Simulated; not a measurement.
System: diamond-structure Si. Method: r²SCAN (plane waves, PAW).

A relaxed, unreconstructed (111) slab is cut so that each outermost atom keeps one bond and has three broken ones. This isn't the usual (111) face, which has one broken bond per surface atom and a lower energy. The slab has 12 atoms, two equal faces of 12.834 Å² each and an energy of -7663.7583 eV. A bulk cell of 6 atoms with the same orientation and in-plane k mesh has -3834.4000 eV. Energies are extrapolated to zero smearing.

Settings: plane-wave cutoff 500 eV, 12×12×1 k mesh (along the axes of the cell as run), gaussian smearing 0.02 eV, scalar-relativistic PAW data made under PBE.

Worked out: γ = (E_slab − N E_bulk per atom)/2A = [-7663.7583 − 12 × (-3834.4000/6)]/(2 × 12.834) = 0.1964 eV/Å². With 16.022 J/m² per eV/Å² this is 3.15 J/m², or 2.52 eV per surface cell and face.
